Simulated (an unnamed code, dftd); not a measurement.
System: C$_{3}$H$_{4}$, charge 0, singlet. C3H4 (SMILES C1=CC1).
B3LYP-D3(BJ)/def2-TZVP minimum from the unnamed code:
```xyz
7

C     -0.0054     0.0051     0.8609
C     -0.0002    -0.6463    -0.4958
C      0.0065     0.6404    -0.5035
H      0.9023     0.0040     1.4624
H     -0.9206     0.0134     1.4509
H     -0.0016    -1.5779    -1.0322
H      0.0147     1.5655    -1.0509
```

Quantity: enthalpy of formation at 298 K (by atomisation, with harmonic B3LYP-D3(BJ) thermal terms and the atoms' measured values of the G2/97 table; no spin-orbit terms), in kcal/mol. UHF or UKS for unpaired electrons; spin-orbit terms are left out. Cores are frozen in correlated methods. Rows without X2C or -DK are non-relativistic. CBS(X,Y): correlation extrapolated as X^-3, Hartree-Fock from the larger set (Q,5: extrapolated as (X+1)exp(-9√X)). A bracket is a step between two methods taken in the basis named. The functionals are non-relativistic, so their misses hold any scalar relativity. Double hybrids freeze cores in their MP2 part. '+ core + X2C': CCSD(T) terms for core correlation (cc-pwCVTZ) and scalar relativity (cc-pVTZ-DK). Where a partner has so few electrons that a lower coupled-cluster level is exact, that level stands in.

Measured: 67.9 kcal/mol, 283.9 kJ/mol (Active Thermochemical Tables 1.112 (ions: stationary electron), as tabulated in the package chemicals); atomic spin-orbit terms, which the calculations lack, would raise the computed values.

```csv
level,program,enthalpy of formation at 298 K (kcal/mol),error against that value
PBE/def2-TZVPD,unnamed code,48.4,-19.5
CAM-B3LYP-D3(BJ)/def2-TZVPD,unnamed code + dftd3,66.7,-1.2
CAM-B3LYP-D4/def2-TZVPD,unnamed code + dftd4,66.6,-1.3
B2GP-PLYP-D4/def2-TZVPD,unnamed code + dftd4,76.7,8.8
CCSDT(Q)/cc-pVDZ,unnamed code,121.2,53.3
"CCSD(T)/CBS(cc-pVQZ,cc-pV5Z) + [CCSDT(Q) - CCSD(T)]/cc-pVDZ + core + X2C",unnamed code,67.5,-0.4
```
